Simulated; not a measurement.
A made-up structure of C$_{4}$H$_{5}$ (charge -1), closed shell:

C1  (-0.420, 1.699, -1.627)
C2  (0.077, 0.950, -0.717)
C3  (0.508, 0.231, 0.333)
C4  (-0.203, -0.986, 0.851)
H5  (0.745, 0.132, -0.623)
H6  (1.408, 0.542, 0.865)
H7  (0.400, -1.909, 0.799)
H8  (-1.108, -1.166, 0.263)
H9  (-0.519, -0.891, 1.905)
(Å)

It is relaxed with PBE-D4/def2-SVPD and then PBE0-D4/def2-TZVPD. Atoms count as bonded within 1.22 times the sum of their covalent radii (H–H: 0.88 Å). The end point is not checked to be a true minimum.

Task: Does its bonding change? (A judgement: the text doesn't fix the answer.)

Result: The calculation gives: Yes. Formed: none; broken: C2–H5.

Where it ends: The first stage lowers the energy by 4.15 eV in 9 steps. It ends as C₄H₅ ([C][C][CH2][CH3]), total charge -1:
```xyz
9
angstrom
C -0.7992 2.0283 -1.1004
C -0.1159 1.1330 -0.5829
C 0.6586 0.0623 0.0379
C -0.2053 -0.9634 0.7754
H 1.2608 -0.4757 -0.7124
H 1.3913 0.4688 0.7542
H 0.4019 -1.7572 1.2318
H -0.9179 -1.4216 0.0845
H -0.7857 -0.4718 1.5606
```

Labels in which every atom is bracketed show which atoms are joined, not bond orders.

For scale, one of the runs: PBE0-D4/def2-TZVPD relaxation, 193 basis functions, launched by `dft run in.yaml --threads 2 --pin off --events-out ev --progress --plain --max-ram 4352MiB`. The run took about 12 s on 2 CPU threads of an Intel Xeon 6975P-C (shared host).
